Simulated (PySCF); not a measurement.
# [C3H5O2]− (SMILES CCC(=O)[O-]): levels of theory compared

Wanted: a comparison of 6 runs (HF/STO-3G, HF/3-21G, CAM-B3LYP/6-31G*, wB97M-V/6-31G*, wB97X/6-31G*, SCS-MP2/6-31G*) of [C3H5O2]−. Input form: a Python script.

The calculation is run with PySCF 2.14.0.

## Step 1: The structure to begin with

The species is [C3H5O2]− (10 atoms), meant as a singlet with charge -1. As SMILES, `CCC(=O)[O-]`. The C1–H7 distance was set to 1.416 Å, away from the relaxed value.

Bond lengths: C1–C2 1.522 Å, C2–C3 1.591 Å, C3–O4 1.239 Å, C3–O5 1.239 Å, C1–H6 1.089 Å, C1–H8 1.096 Å, C2–H9 1.094 Å, C2–H10 1.094 Å. Some angles: C1–C2–C3 109.5°, C2–C3–O4 115.5°, C2–C3–O5 115.4°, O4–C3–O5 129.1°, C1–C2–H9 110.0°, C1–C2–H10 110.2°, C3–C2–H9 108.9°, C3–C2–H10 109.0°, C2–C1–H6 109.7°, C2–C1–H8 112.1°. A long bond or contact: C1–H7 1.416 Å.

## Step 2: A single-point energy at HF/STO-3G (run 1)

Contents of run.py:

```python
from pyscf import gto

mol = gto.M(
    atom='''
C       -0.786373      -0.455039       0.724599
C        0.630357       0.085631       0.593859
C        0.709827       1.067941      -0.655381
O        1.063137       0.546011      -1.721831
O        0.399967       2.244971      -0.426111
H       -1.484783       0.371571       0.849329
H       -1.142310      -1.162260      -0.449370
H       -0.891363      -1.131169       1.580459
H        0.905007       0.638101       1.497169
H        1.335767      -0.736959       0.445469
''',
    verbose=4,
    max_memory=1860,
    basis='sto-3g',
    charge=-1,
)

calc0 = mol.RHF()
calc0.conv_tol = 1e-10
calc0.kernel()
if not calc0.converged:
    calc0 = calc0.newton().run(calc0.mo_coeff, calc0.mo_occ)

etot = calc0.e_tot
print('Final energy', etot)
```

Run with:

```sh
$ OMP_NUM_THREADS=1 python run.py
```

What it wrote:

```text
PySCF version 2.14.0

[... 66 lines left out ...]
converged SCF energy = -262.567494017443
Final energy -262.56749401744304
```

Wall time 1.3 s (1 thread of Intel Xeon at 2.70GHz, shared host); peak memory 0.12 GiB.

## Step 3: The energy at HF/3-21G (run 2)

Contents of input.xyz:

```xyz
10
C3H5O2
C     -0.786373    -0.455039     0.724599
C      0.630357     0.085631     0.593859
C      0.709827     1.067941    -0.655381
O      1.063137     0.546011    -1.721831
O      0.399967     2.244971    -0.426111
H     -1.484783     0.371571     0.849329
H     -1.142310    -1.162260    -0.449370
H     -0.891363    -1.131169     1.580459
H      0.905007     0.638101     1.497169
H      1.335767    -0.736959     0.445469
```

Contents of run.py:

```python
from pyscf import gto

mol = gto.M(
    atom='input.xyz',
    max_memory=1860,
    verbose=3,
    basis='3-21g',
    spin=0,
    charge=-1,
)

myscf = mol.RHF()
myscf.conv_tol = 1e-10
myscf.kernel()
if not myscf.converged:
    myscf = myscf.newton().run(myscf.mo_coeff, myscf.mo_occ)

e_final = myscf.e_tot
print('E(%s) = %.9f' % ('HF', e_final))
```

Run with:

```sh
$ OMP_NUM_THREADS=1 python run.py
```

What it wrote:

```text
converged SCF energy = -264.712169490507
E(HF) = -264.712169491
```

Wall time 1.6 s (1 thread of Intel Xeon at 2.70GHz, shared host); peak memory 0.13 GiB.

Runs 3 to 5 aren't shown in full; the table further down has their settings and results.

## Step 4: The energy at SCS-MP2/6-31G(d) (spherical functions) (run 6)

Contents of input.py:

```python
from pyscf import gto, mp

mol = gto.M(
    atom='''
C       -0.786373      -0.455039       0.724599
C        0.630357       0.085631       0.593859
C        0.709827       1.067941      -0.655381
O        1.063137       0.546011      -1.721831
O        0.399967       2.244971      -0.426111
H       -1.484783       0.371571       0.849329
H       -1.142310      -1.162260      -0.449370
H       -0.891363      -1.131169       1.580459
H        0.905007       0.638101       1.497169
H        1.335767      -0.736959       0.445469
''',
    verbose=4,
    charge=-1,
    basis='6-31g*',
    spin=0,
    max_memory=1860,
)

mf = mol.RHF()
mf.conv_tol = 1e-10
mf.kernel()
if not mf.converged:
    mf = mf.newton().run(mf.mo_coeff, mf.mo_occ)

pt = mp.MP2(mf, frozen=5).run()
etot = mf.e_tot + 1.2 * pt.e_corr_os + pt.e_corr_ss / 3
print('E = %.10f Eh' % etot)
```

Run with:

```sh
$ OMP_NUM_THREADS=1 python input.py
```

What it wrote:

```text
PySCF version 2.14.0

[... 68 lines left out ...]
converged SCF energy = -266.217105102483
[... 1 line left out ...]
******** <class 'pyscf.mp.mp2.RMP2'> ********
nocc = 15, nmo = 75
frozen orbitals 5
E(RMP2) = -266.956835027868  E_corr = -0.739729925385474
E(SCS-RMP2) = -266.93616610123  E_corr = -0.71906099874774
E_corr(same-spin) = -0.194555667363264
E_corr(oppo-spin) = -0.54517425802221
E = -266.9361661012 Eh
```

It took 2.9 s on 1 thread of Intel Xeon at 2.70GHz, shared host; peak memory 0.18 GiB.

## Step 5: Overview of the runs

| run | level | integration grid | nlc grid | frozen core orbitals | energy (Eh) | HOMO energy (eV) | LUMO energy (eV) | HOMO–LUMO gap (eV) | wall time |
| --- | --- | --- | --- | --- | --- | --- | --- | --- | --- |
| 1 | HF/STO-3G | – | – | – | -262.567494 | 1.92 | 16.73 | 14.81 | 1.3 s |
| 2 | HF/3-21G | – | – | – | -264.712169 | -3.59 | 10.38 | 13.97 | 1.6 s |
| 3 | CAM-B3LYP/6-31G* (spherical functions) | 5 | – | – | -267.651136 | -1.63 | 7.32 | 8.94 | 40 s |
| 4 | wB97M-V/6-31G* (spherical functions) | 5 | 1 | – | -267.668577 | -2.65 | 8.25 | 10.90 | 2.3 min |
| 5 | wB97X/6-31G* (spherical functions) | 5 | – | – | -267.704908 | -2.71 | 8.40 | 11.11 | 33 s |
| 6 | SCS-MP2/6-31G* (spherical functions) | – | – | 5 | -266.936166 | -4.44 | 9.83 | 14.27 | 2.9 s |

## Step 6: What came out

| quantity | value |
| --- | --- |
| run 6: total energy | -266.93617 Eh |
| run 6: HOMO energy (Hartree–Fock orbitals) | -4.44 eV |
| run 6: LUMO energy (Hartree–Fock orbitals) | 9.83 eV |
| run 6: HOMO–LUMO gap (to an unbound level, set by the basis) | 14.27 eV |
| run 6: correlation energy (5 core orbitals frozen) | -719.1 mEh |

**Reading.** Among the like runs compared (one geometry, species and surroundings), the HOMO–LUMO gap runs from 8.94 eV (CAM-B3LYP/6-31G*) to 14.81 eV (HF/STO-3G). The two ends differ in method and basis. The empty levels of an anion lie above zero and hang on the basis. Totals of different functionals can't be ranked against each other. In run 1 the basis is minimal, so dipoles, gaps and forces are rough. All runs together took 3.7 min, the longest 2.3 min.
